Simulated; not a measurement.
This script makes vertical energies of changing the electron count of C₄H₆S, SMILES C=CC(C)=S with the DFT code, driven from Python.

`ip_c4h6s.py`
```python
# -*- coding: utf-8 -*-
'''Vertical ionisation energy of C4H6S.'''

from dataclasses import dataclass

import dft
from rdkit import Chem
from rdkit.Chem import AllChem


@dataclass(frozen=True)
class Settings:
    basis: str = 'def2-TZVP'
    xc: str = 'cam_b3lyp'


opts = Settings()


def energy(molecule, charge=0, unpaired=0):
    calc = molecule.calculation().basis(gaussian=opts.basis).functional(opts.xc)
    if charge:
        calc = calc.charge(charge)
    if unpaired:
        calc = calc.spin('collinear', total=unpaired)
    report = calc.run(threads=1, backend='cpu').report
    if report['published_state_doubts']:
        print('  doubts:', report['published_state_doubts'])
    return report['free_energy_ev']


def main():
    # a force-field geometry from the SMILES
    rd = Chem.AddHs(Chem.MolFromSmiles('C=CC(C)=S'))
    AllChem.EmbedMolecule(rd, randomSeed=804)
    AllChem.UFFOptimizeMolecule(rd)
    geometry = dft.Crystal.molecule()
    for atom, xyz in zip(rd.GetAtoms(), rd.GetConformer().GetPositions()):
        geometry = geometry.atom(atom.GetSymbol(), xyz.round(5).tolist())

    # total-energy differences at one geometry
    parent = energy(geometry, 0, 0)
    cation = energy(geometry, 1, 1)
    print(f'E(N)   = {parent:.5f} eV')
    print(f'E(N-1) = {cation:.5f} eV  (1 unpaired)')
    print(f'vertical ionisation energy {cation - parent:.3f} eV')


if __name__ == '__main__':
    main()
```

What does it cost to change the electron count at this fixed geometry?

At this unrelaxed geometry removing an electron costs 8.36 eV.

The output:

```console
$ python ip_c4h6s.py
E(N)   = -15079.79243 eV
E(N-1) = -15071.42797 eV  (1 unpaired)
vertical ionisation energy 8.364 eV
```

Notes:
- Total energies depend on the basis set; only differences at equal settings carry meaning.
- The geometry is a force-field or estimated start, not a minimum of this method, and the basis set is short of its limit. All parts are taken at fixed geometry, without zero-point energy. At an unrelaxed start these energies can be a whole eV from those at the minimum, and a small affinity can change sign.
- The whole script took 31 s on 1 thread of Arm Neoverse V2, on a shared host, peak memory 0.76 GiB.
